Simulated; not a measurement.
Coupled-cluster diagnostics for MgO₂⁻.

Geometry of the doublet (r2SCAN-D4/def2-TZVPD):

```xyz
3

Mg    0.1656   -1.1215    0.0230
O    -0.6230    0.4694   -0.5771
O     0.4573    0.6521    0.5541
```

Correlated methods freeze 3 core orbitals; core or outer-core shells of Mg are correlated, in sets that lack core-valence functions. The structure holds 1 bond(s) between oxygen atoms. Another isomer (doublet) lies 0.80 eV lower at PBE0-D4/def2-TZVPD; other spin states weren't run for this one.

Problem. Estimate the CCSD(T) correlation energy, the shares of MP2 and (T), T1 and the reference's ⟨S²⟩ for: charge -1, doublet, own geometry in def2-TZVPPD; and the rough time on 4 threads of Arm Neoverse V1 on a shared host.

Solution. 
```
                           state        basis  correlation (eV)  MP2 share (%)  (T) share (%)     T1  ⟨S²⟩ (pure)  wall time                        remarks
charge -1, doublet, own geometry  def2-TZVPPD           -19.539           93.1            3.9  0.043  0.96 (0.75)       11 s  spin-contaminated (⟨S²⟩ 0.96)
```
Customary marks for T1 are 0.02 (closed shells), 0.045 (open shells) and about 0.05 (3d metals). T1 exceeds 0.02 in 1 of 1 rows and 0.045 in 0; the higher it lies, the less the single-reference result can be trusted.
